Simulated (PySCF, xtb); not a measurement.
Protons, H atoms and electrons added to or taken from C=C(F)F. All species are isolated molecules in the gas phase. One relaxed conformer stands for each flexible species; it need not be the lowest. Strings in code marks are SMILES.

Quantity: bond dissociation enthalpy (X–H) at 298 K, in kJ/mol. Enthalpy corrections at 298 K come from GFN2-xTB frequencies (xtb).

Level 1: B3LYP/3-21G // r2SCAN-D4/def2-TZVP (PySCF)
Level 2: B3LYP/6-311+G** // r2SCAN-D4/def2-TZVP (PySCF)
Level 3: PBE/6-31G* // r2SCAN-D4/def2-TZVP (PySCF)
Level 4: SVWN5/6-31G* // r2SCAN-D4/def2-TZVP (PySCF)

```tsv
species	level 2	level 3	level 4
H atom removed from C1: `[CH]=C(F)F`	482.7	478.3	531.8
```

What does level 1 give for each?


- H atom removed from C1: `[CH]=C(F)F`: 495.1
